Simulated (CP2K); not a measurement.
# UHF/3-21G run of C3H3 (propargyl radical)

Aim: the energy change on altering one bond length of C3H3 (propargyl radical) at UHF/3-21G, from 2 runs. 

The results are computed with CP2K 2026.2.

3 further runs of the same task are left out: 3 that didn't finish.

## (1) The molecule

C3H3 has 6 atoms, charge 0, and is taken as a doublet. SMILES: `[CH]=C=C`. Geometry: relaxed at PBE0-D4/def2-TZVP.

Bond lengths: C1–C2 1.221 Å, C2–C3 1.363 Å, C1–H4 1.064 Å, C3–H5 1.083 Å, C3–H6 1.083 Å. Angles: C1–C2–C3 180.0°, C2–C1–H4 180.0°, C2–C3–H5 120.7°, C2–C3–H6 120.7°, H5–C3–H6 118.5°.

## (2) A single-point energy at UHF/3-21G

The input, job.inp:

```
&GLOBAL
   PROJECT_NAME job
   RUN_TYPE ENERGY
   PRINT_LEVEL MEDIUM
&END GLOBAL
&FORCE_EVAL
   METHOD QUICKSTEP
   &DFT
      BASIS_SET_FILE_NAME ./3_21g.basis
      POTENTIAL_FILE_NAME POTENTIAL
      CHARGE 0
      MULTIPLICITY 2
      UNRESTRICTED_KOHN_SHAM T
      &QS
         METHOD GAPW
         EPS_DEFAULT 1.0E-10
      &END QS
      &MGRID
         CUTOFF 280
         REL_CUTOFF 50
         NGRIDS 4
      &END MGRID
      &POISSON
         PERIODIC NONE
         POISSON_SOLVER MULTIPOLE
      &END POISSON
      &SCF
         SCF_GUESS ATOMIC
         EPS_SCF 1.0E-06
         MAX_SCF 40
         &OT ON
            MINIMIZER DIIS
            PRECONDITIONER FULL_ALL
         &END OT
         &OUTER_SCF
            EPS_SCF 1.0E-06
            MAX_SCF 5
         &END OUTER_SCF
      &END SCF
      &XC
         &XC_FUNCTIONAL NONE
         &END XC_FUNCTIONAL
         &HF
            FRACTION 1
            &SCREENING
               EPS_SCHWARZ 1.0E-10
               SCREEN_ON_INITIAL_P F
            &END SCREENING
            &INTERACTION_POTENTIAL
               POTENTIAL_TYPE COULOMB
            &END INTERACTION_POTENTIAL
            &MEMORY
               MAX_MEMORY 1050
            &END MEMORY
         &END HF
      &END XC
      &PRINT
         &MOMENTS
            PERIODIC F
            REFERENCE COM
            MAX_MOMENT 1
         &END MOMENTS
         &MO_CUBES
            NLUMO 3
            NHOMO -1
            WRITE_CUBE F
         &END MO_CUBES
         &LOWDIN ON
         &END LOWDIN
         &HIRSHFELD OFF
         &END HIRSHFELD
         &MO_MOLDEN ON
            NDIGITS 8
            NLUMO 3
         &END MO_MOLDEN
      &END PRINT
   &END DFT
   &SUBSYS
      &CELL
         ABC [angstrom] 11.1 8.2 9.6
         PERIODIC NONE
      &END CELL
      &COORD
         C     -1.297370    -0.372050    -0.660670
         C     -0.243330    -0.069800    -0.124030
         C      0.933680     0.267820     0.475340
         H     -2.216040    -0.635710    -1.128070
         H      1.865050     0.234380    -0.075790
         H      0.958010     0.575350     1.513210
      &END COORD
      &TOPOLOGY
         &CENTER_COORDINATES
         &END CENTER_COORDINATES
      &END TOPOLOGY
      &KIND C
         BASIS_SET 3-21G
         POTENTIAL ALL
         LEBEDEV_GRID 194
         RADIAL_GRID 100
      &END KIND
      &KIND H
         BASIS_SET 3-21G
         POTENTIAL ALL
         LEBEDEV_GRID 194
         RADIAL_GRID 100
      &END KIND
   &END SUBSYS
&END FORCE_EVAL
```

Command:

```console
OMP_NUM_THREADS=1 cp2k.psmp -i job.inp -o job.out
```

Output (excerpt; [...] marks lines left out):

```text
CP2K| version string:                                       CP2K version 2026.2
[...]
 GLOBAL| Method name                                                        CP2K
[...]
 GLOBAL| Run type                                                         ENERGY
[...]
 DFT| Spin unrestricted (spin-polarized) Kohn-Sham calculation               UKS
 DFT| Multiplicity                                                             2
[...]
 DFT| Charge                                                                   0
[...]
 QS| Method:                                                                GAPW
[...]
 QS| Density cutoff [a.u.]:                                                140.0
[...]
 QS| Relative density cutoff [a.u.]:                                        25.0
[...]
                             - Atoms:                                          6
[...]
                             - Spherical basis functions:                     33
[...]
 Number of electrons:                                                         11
[...]
     1 OT DIIS     0.15E+00    0.3     0.13919387      -110.9650906668 -1.11E+02
[...]
     6 OT DIIS     0.15E+00    0.3     0.00000092      -114.6154734154 -1.19E-09
  *** SCF run converged in     6 steps ***
[...]
  Overlap energy of the core charge distribution:               0.00005185494680
  Self energy of the core charge distribution:                -91.56966173376182
  Core Hamiltonian energy:                                    -20.18047233885198
  Hartree energy:                                              38.02207812409290
  Exchange-correlation energy:                                  0.00000000000000
  Hartree-Fock Exchange energy:                               -16.50926624175914
[...]
                     Mulliken Population Analysis
 #  Atom  Element  Kind  Atomic population (alpha,beta) Net charge  Spin moment
       1     C        1         3.841301     2.492841    -0.334142     1.348459
       2     C        1         2.444019     3.713801    -0.157820    -1.269782
       3     C        1         3.776484     2.547665    -0.324149     1.228819
       4     H        2         0.286973     0.370160     0.342868    -0.083187
       5     H        2         0.325792     0.437983     0.236224    -0.112191
       6     H        2         0.325431     0.437550     0.237019    -0.112118
 # Total charge and spin       11.000000    10.000000    -0.000000     1.000000
[...]
  Dipole moment [Debye]
    X=  0.9628626E-01 Y=  0.2772103E-01 Z=  0.5063315E-01  Total=      0.1122640
[...]
 HOMO - LUMO gap [eV] :   13.570787
 ENERGY| Total FORCE_EVAL ( QS ) energy [hartree]           -114.615473415360682
[...]
```

It took 17 s on 1 thread of Arm Neoverse V2, shared host; peak memory 0.52 GiB.

## (3) The distorted shape

The input, job.inp:

```
&GLOBAL
    PROJECT job
    RUN_TYPE ENERGY
    PRINT_LEVEL MEDIUM
&END GLOBAL

&FORCE_EVAL
    METHOD Quickstep
    &DFT
        BASIS_SET_FILE_NAME ./3_21g.basis
        POTENTIAL_FILE_NAME POTENTIAL
        CHARGE 0
        MULTIPLICITY 2
        UNRESTRICTED_KOHN_SHAM T
        &QS
            METHOD GAPW
            EPS_DEFAULT 1.0E-10
        &END QS
        &MGRID
            CUTOFF 280
            REL_CUTOFF 50
            NGRIDS 4
        &END MGRID
        ! no periodic images
        &POISSON
            PERIODIC NONE
            POISSON_SOLVER MULTIPOLE
        &END POISSON
        ! SCF settings
        &SCF
            SCF_GUESS ATOMIC
            EPS_SCF 1.0E-07
            MAX_SCF 100
            ADDED_MOS 3
            &DIAGONALIZATION
                ALGORITHM STANDARD
            &END DIAGONALIZATION
            &MIXING
                METHOD DIRECT_P_MIXING
                ALPHA 0.4
            &END MIXING
        &END SCF
        ! functional
        &XC
            &XC_FUNCTIONAL NONE
            &END XC_FUNCTIONAL
            &HF
                FRACTION 1
                &SCREENING
                    EPS_SCHWARZ 1.0E-10
                    SCREEN_ON_INITIAL_P F
                &END SCREENING
                &INTERACTION_POTENTIAL
                    POTENTIAL_TYPE COULOMB
                &END INTERACTION_POTENTIAL
                &MEMORY
                    MAX_MEMORY 1050
                &END MEMORY
            &END HF
        &END XC
        ! extra output
        &PRINT
            &MOMENTS
                PERIODIC F
                REFERENCE COM
                MAX_MOMENT 1
            &END MOMENTS
            &MO ON
                ENERGIES T
                OCCUPATION_NUMBERS T
                NDIGITS 6
                &EACH
                    QS_SCF 0
                &END EACH
                ADD_LAST NUMERIC
            &END MO
            &LOWDIN ON
            &END LOWDIN
            &HIRSHFELD OFF
            &END HIRSHFELD
        &END PRINT
    &END DFT
    ! structure
    &SUBSYS
        &CELL
            ABC [angstrom] 11.5 8.2 9.6
            PERIODIC NONE
        &END CELL
        &COORD
            C     -1.763054    -0.355330    -0.385105
            C     -0.709014    -0.053080     0.151535
            C      0.467996     0.284540     0.750905
            H     -2.681724    -0.618990    -0.852505
            H      1.865050     0.234380    -0.075790
            H      0.492326     0.592070     1.788775
        &END COORD
        &TOPOLOGY
            &CENTER_COORDINATES
            &END CENTER_COORDINATES
        &END TOPOLOGY
        &KIND C
            BASIS_SET 3-21G
            POTENTIAL ALL
            LEBEDEV_GRID 194
            RADIAL_GRID 100
        &END KIND
        &KIND H
            BASIS_SET 3-21G
            POTENTIAL ALL
            LEBEDEV_GRID 194
            RADIAL_GRID 100
        &END KIND
    &END SUBSYS
&END FORCE_EVAL
```

Command:

```console
OMP_NUM_THREADS=1 cp2k.psmp -i job.inp > job.out 2>&1
```

Output (excerpt; [...] marks lines left out):

```text
CP2K| version string:                                       CP2K version 2026.2
[...]
 GLOBAL| Method name                                                        CP2K
[...]
 GLOBAL| Run type                                                         ENERGY
[...]
 DFT| Spin unrestricted (spin-polarized) Kohn-Sham calculation               UKS
 DFT| Multiplicity                                                             2
[...]
 DFT| Charge                                                                   0
[...]
 QS| Method:                                                                GAPW
[...]
 QS| Density cutoff [a.u.]:                                                140.0
[...]
 QS| Relative density cutoff [a.u.]:                                        25.0
[...]
                             - Atoms:                                          6
[...]
                             - Spherical basis functions:                     33
[...]
 Number of electrons:                                                         11
[...]
     1 P_Mix/Diag. 0.40E+00    0.3     0.41565652      -115.2205394846 -1.15E+02
[...]
    38 DIIS/Diag.  0.10E-06    0.3     0.00000007      -114.5350630336  1.42E-14
  *** SCF run converged in    38 steps ***
[...]
  Overlap energy of the core charge distribution:               0.00005079654356
  Self energy of the core charge distribution:                -91.56966173376182
  Core Hamiltonian energy:                                    -20.42682849295534
  Hartree energy:                                              38.27883252307529
  Exchange-correlation energy:                                  0.00000000000000
  Hartree-Fock Exchange energy:                               -16.41482211822906
[...]
  Ideal and single determinant S**2 :                    0.750000       1.318077
[...]
  Dipole moment [Debye]
    X= -0.3778677E+00 Y= -0.1041393E-01 Z=  0.1439182E+00  Total=      0.4044810
 ENERGY| Total FORCE_EVAL ( QS ) energy [hartree]           -114.535063033627125
[...]
```

It took 12 s on 1 thread of Arm Neoverse V2, shared host; peak memory 0.52 GiB.

## (4) Outcome

At UHF/3-21G:

| quantity | value |
| --- | --- |
| first shape: total energy | -114.61547 Eh |
| first shape: dipole moment | 0.11 D |
| first shape: HOMO energy (highest over α and β) | -9.65 eV |
| first shape: LUMO energy (lowest over α and β) | 2.98 eV |
| first shape: ⟨S²⟩ | 1.002 |
| distorted shape: total energy | -114.53506 Eh |
| distorted shape: dipole moment | 0.40 D |
| distorted shape: HOMO energy (highest over α and β) | -10.00 eV |
| distorted shape: LUMO energy (lowest over α and β) | 3.17 eV |
| distorted shape: ⟨S²⟩ | 1.318 |
| energy change with the C3–H5 bond stretched from 1.083 to 1.624 Å | 2.188 eV |

What this shows: With the C3–H5 bond stretched from 1.083 to 1.624 Å the energy rises by 2.19 eV (50 kcal/mol). The first shape isn't relaxed at this level, so the change isn't measured from a minimum. ⟨S²⟩ (first shape) is 1.00 where a pure doublet has 0.75: the reference is spin-contaminated. ⟨S²⟩ (distorted shape) is 1.32 where a pure doublet has 0.75: the reference is spin-contaminated.
